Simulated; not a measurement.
Program: an electronic-structure code.

Input:

```yaml
crystal:
  periodic: [false, false, false]
  atoms:
    - { symbol: "N", position_ang: [-0.574665, -0.061117, 1.212085] }
    - { symbol: C, position_ang: [0.218344, 0.117567, 0.05784] }
    - { symbol: S, position_ang: [1.963639, -0.333046, 0.315934] }
    - { symbol: C, position_ang: [-0.363876, 0.07589, -1.28752] }
    - { symbol: O, position_ang: [0.115083, 1.305197, -0.721553] }
    - { symbol: H, position_ang: [-0.199445, 0.472292, 1.996193] }
    - { symbol: H, position_ang: [-1.541409, 0.218991, 1.052255] }
    - { symbol: H, position_ang: [1.696062, -1.522602, 0.902608] }
    - { symbol: H, position_ang: [-1.454991, 0.004565, -1.404694] }
    - { symbol: H, position_ang: [0.224456, -0.328935, -2.120348] }
basis:
  gaussian: { orbitals: def2-SVP }
hamiltonian:
  xc: b3lyp
  dispersion: d4
neb:
  order_check: false
  images: 9
  f_tol: 0.05
  max_iterations: 8
  spring: 20.0
  final_atoms:
    - { symbol: "N", position_ang: [-0.82272813, -0.00261871, 1.26145839] }
    - { symbol: C, position_ang: [0.10212282, -0.08949746, 0.20158538] }
    - { symbol: S, position_ang: [1.52313945, -1.11267842, 0.71857556] }
    - { symbol: C, position_ang: [-0.32256042, -0.00904171, -1.19797534] }
    - { symbol: O, position_ang: [0.43062688, 1.05233169, -0.5849575] }
    - { symbol: H, position_ang: [-0.4070811, 0.43448029, 2.08320364] }
    - { symbol: H, position_ang: [-1.66560995, 0.50265465, 0.99692478] }
    - { symbol: H, position_ang: [2.4049415, -0.46416986, -0.07408174] }
    - { symbol: H, position_ang: [-1.3669202, 0.23338696, -1.44287889] }
    - { symbol: H, position_ang: [0.20726715, -0.59604542, -1.95905427] }
  initial_path: idpp
  optimiser: cg
```

Command:

```bash
$ dft run input.yaml --threads 2 --pin off --max-ram 3072MiB --backend cpu --events-out ev --progress --plain --runs-dir out
```

What does the program answer?

The program refused the input.

```
Error: YAML parse error: error: line 37 column 14: unknown variant `cg`, expected one of quadratic_models, fire, lbfgs
  --> <input>:37:14
   |
35 |     - { symbol: H, position_ang: [0.20726715, -0.59604542, -1.95905427] }
36 |   initial_path: idpp
37 |   optimiser: cg
   |              ^ unknown variant `cg`, expected one of quadratic_models, fire, lbfgs
```

Run time: the B3LYP-D4/def2-SVP path search behind this (10 atoms in its input) lasted 0.02 s of wall time on 2 threads of Arm Neoverse V1. The host was shared, so the time is rough. The program was a development build.
